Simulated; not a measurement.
# Loss of H2O: C3H6O2 → C3H4O + H2O

Species: C3H6O2 (methoxyacetaldehyde) `COCC=O`, singlet; C3H4O (methoxyacetylene) `C#COC`, singlet; H2O (water) `O`, singlet. 

Shapes, held fixed at every level: PBE0-D4/def2-TZVP. Flexible molecules stand in one conformer, not always the lowest. Programs: an electronic-structure code. Electronic energies: no zero-point or thermal term.

| level | kind | ΔE (kJ/mol) | less CCSD(T)/CBS estimate | core time (sum over the molecules) |
| --- | --- | --- | --- | --- |
| HF/def2-TZVPP | Hartree–Fock | +171.5 | +6.5 | – |
| B3LYP-D4/def2-TZVPP | global hybrid | +174.1 | +9.1 | 22 s |
| r2SCAN0-D4/def2-TZVPP | global hybrid | +189.0 | +24.0 | 28 s |
| wB97M-V/def2-TZVPP | range-separated hybrid | +178.9 | +13.9 | 65 s |
| wB97X-V/def2-TZVPP | range-separated hybrid | +194.9 | +29.9 | 52 s |
| CCSD(T)/def2-SVP | coupled cluster or CI | +204.8 | +39.8 | 32 s |
| CCSD/def2-TZVPP | coupled cluster or CI | +172.7 | +7.7 | – |
| CCSD(T)/CBS estimate | coupled cluster or CI | +165.0 | 0.0 | 17 min |

The highest level, CCSD(T)/CBS estimate, gives ΔE = +165.0 kJ/mol; the levels span +165.0 to +204.8. The column of differences is taken from that level and isn't an error. No measured value is set beside it here. The CBS estimate extrapolates MP2 from def2-TZVPP and def2-QZVPP and adds CCSD(T) − MP2 in the triple-zeta set, cores frozen. Core time is wall time times threads, on shared x86 and Arm servers, and rough.

Run times: 20 of the runs behind this (inputs of 3 to 11 atoms) took 0.15 s to 2.3 min of wall time each (median 4.3 s), on 2 to 4 threads (processor not recorded). For example: B3LYP-D4/def2-TZVPP single point (3 runs), 0.25 to 3.6 s each; CCSD(T)/def2-TZVPP single point (3 runs), 0.3 s to 2.3 min each. This isn't a like-for-like benchmark. The program was a development build.
